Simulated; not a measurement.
A set of cells, compared by their lattice constants.

Cell A: Al10V (Fd-3m), 44 atoms in the cell; this is a structure built by hand that this text hasn't matched to a measured one; spin state with PBE: no moments, k-point mesh 6×6×6 on the run's own vectors.
```yaml
crystal:
  lattice:
    - [0.00000, 7.22889, 7.22889]
    - [7.22889, 0.00000, 7.22889]
    - [7.22889, 7.22889, 0.00000]
  atoms:
    - { symbol: V, position: [0.62500, 0.62500, 0.62500] }
    - { symbol: V, position: [0.62500, 0.12500, 0.62500] }
    - { symbol: V, position: [0.12500, 0.62500, 0.62500] }
    - { symbol: V, position: [0.62500, 0.62500, 0.12500] }
    - { symbol: Al, position: [0.61005, 0.88995, 0.61005] }
    - { symbol: Al, position: [0.36005, 0.36005, 0.63995] }
    - { symbol: Al, position: [0.88995, 0.61005, 0.88995] }
    - { symbol: Al, position: [0.63995, 0.63995, 0.36005] }
    - { symbol: Al, position: [0.61005, 0.61005, 0.88995] }
    - { symbol: Al, position: [0.63995, 0.36005, 0.36005] }
    - { symbol: Al, position: [0.88995, 0.88995, 0.61005] }
    - { symbol: Al, position: [0.36005, 0.63995, 0.63995] }
    - { symbol: Al, position: [0.63995, 0.36005, 0.63995] }
    - { symbol: Al, position: [0.88995, 0.61005, 0.61005] }
    - { symbol: Al, position: [0.36005, 0.63995, 0.36005] }
    - { symbol: Al, position: [0.61005, 0.88995, 0.88995] }
    - { symbol: Al, position: [0.92228, 0.44773, 0.44773] }
    - { symbol: Al, position: [0.80227, 0.06774, 0.32772] }
    - { symbol: Al, position: [0.18226, 0.44773, 0.44773] }
    - { symbol: Al, position: [0.80227, 0.32772, 0.06774] }
    - { symbol: Al, position: [0.44773, 0.18226, 0.92228] }
    - { symbol: Al, position: [0.32772, 0.80227, 0.80227] }
    - { symbol: Al, position: [0.44773, 0.92228, 0.18226] }
    - { symbol: Al, position: [0.06774, 0.80227, 0.80227] }
    - { symbol: Al, position: [0.44773, 0.92228, 0.44773] }
    - { symbol: Al, position: [0.32772, 0.80227, 0.06774] }
    - { symbol: Al, position: [0.44773, 0.18226, 0.44773] }
    - { symbol: Al, position: [0.06774, 0.80227, 0.32772] }
    - { symbol: Al, position: [0.92228, 0.44773, 0.18226] }
    - { symbol: Al, position: [0.80227, 0.32772, 0.80227] }
    - { symbol: Al, position: [0.18226, 0.44773, 0.92228] }
    - { symbol: Al, position: [0.80227, 0.06774, 0.80227] }
    - { symbol: Al, position: [0.32772, 0.06774, 0.80227] }
    - { symbol: Al, position: [0.44773, 0.44773, 0.92228] }
    - { symbol: Al, position: [0.06774, 0.32772, 0.80227] }
    - { symbol: Al, position: [0.44773, 0.44773, 0.18226] }
    - { symbol: Al, position: [0.80227, 0.80227, 0.32772] }
    - { symbol: Al, position: [0.92228, 0.18226, 0.44773] }
    - { symbol: Al, position: [0.80227, 0.80227, 0.06774] }
    - { symbol: Al, position: [0.18226, 0.92228, 0.44773] }
    - { symbol: Al, position: [0.12500, 0.12500, 0.12500] }
    - { symbol: Al, position: [0.12500, 0.62500, 0.12500] }
    - { symbol: Al, position: [0.62500, 0.12500, 0.12500] }
    - { symbol: Al, position: [0.12500, 0.12500, 0.62500] }
```

Cell B: Al41V4 (F-43m), 45 atoms in the cell; this is a structure built by hand that this text hasn't matched to a measured one; spin state with PBE: no moments, k-point mesh 6×6×6 on the run's own vectors.
```
Al41V4
1.0
   10.23120     0.00000     0.00000
    5.11560     8.86048     0.00000
    5.11560     2.95349     8.35374
V Al
4 41
Direct
  0.12495   0.12495   0.12495
  0.62514   0.12495   0.12495
  0.12495   0.12495   0.62514
  0.12495   0.62514   0.12495
  0.39001   0.10999   0.10999
  0.86029   0.13971   0.86029
  0.10999   0.39001   0.39001
  0.13971   0.86029   0.13971
  0.10999   0.39001   0.10999
  0.86029   0.86029   0.13971
  0.39001   0.10999   0.39001
  0.13971   0.13971   0.86029
  0.86029   0.13971   0.13971
  0.10999   0.10999   0.39001
  0.13971   0.86029   0.86029
  0.39001   0.39001   0.10999
  0.94820   0.94820   0.42142
  0.56781   0.82794   0.30212
  0.94820   0.94820   0.68217
  0.82794   0.56781   0.30212
  0.68217   0.42142   0.94820
  0.30212   0.30212   0.82794
  0.42142   0.68217   0.94820
  0.30212   0.30212   0.56781
  0.42142   0.94820   0.94820
  0.30212   0.56781   0.82794
  0.68217   0.94820   0.94820
  0.30212   0.82794   0.56781
  0.94820   0.68217   0.42142
  0.82794   0.30212   0.30212
  0.94820   0.42142   0.68217
  0.56781   0.30212   0.30212
  0.56781   0.30212   0.82794
  0.94820   0.42142   0.94820
  0.82794   0.30212   0.56781
  0.94820   0.68217   0.94820
  0.30212   0.82794   0.30212
  0.68217   0.94820   0.42142
  0.30212   0.56781   0.30212
  0.42142   0.94820   0.68217
  0.62543   0.62543   0.62543
  0.12371   0.62543   0.62543
  0.62543   0.62543   0.12371
  0.62543   0.12371   0.62543
  0.75000   0.75000   0.75000
```

Computed with an electronic-structure code (plane waves, PAW), its PAW set soft_1. Each column's cells are at rest at that level. Cells are local rest points, mostly with their start's symmetry. Larger cells are relaxed from a start prepared with the learned potential CHGNet, on a coarser mesh till forces fall under 0.03 eV/Å, which some starts already meet. The meshes named are those of the closing points. Distinct lengths of the conventional cell; for sheets those of the run's cell.

Values (Å):

| cell | PBE | r2SCAN (own geometry) |
|---|---|---|
| A | 14.458 | 14.340 |
| B | 14.469 | 14.344 |

With PBE the first length of B exceeds that of A by 0.011 Å. With r2SCAN (own geometry) the first length differs by no more than 0.004 Å between the cells.

The program is a quantum-chemistry and plane-wave code.
